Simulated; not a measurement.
Input file:

```yaml
crystal:
  periodic: [false, false, false]
  atoms:
    - {symbol: Ge, position_ang: [0.000000, 0.000000, -0.017513]}
    - {symbol: O, position_ang: [0.000000, 0.000000, 1.633899]}
    - {symbol: H, position_ang: [0.000000, 0.000000, -1.616387]}
basis:
  gaussian: {orbitals: "6-31G*"}
magnetization: {spin_polarized: false, initial_magnetization: 1}
correlation: {method: mp2, frozen_orbitals: {Ge: 0}}
output: {forces: true}
```

```sh
$ dft run in.yaml --threads 1 --pin off --events-out ev --progress --plain --max-ram 2393MiB
```

**Question.** What does the program do with this input?

**Answer.** Refused. The input was made wrong on purpose (wrong frozen-orbital counts), so the run isn't a sound calculation of what was asked.
```
Error: "frozen_orbitals" has no count for O
```

Timing: the MP2/6-31G* run behind this (3 atoms in its input) lasted 0.06 s of wall time on one thread of Intel Xeon Platinum 8259CL. The host was shared, so the time is rough. The program was a development build.
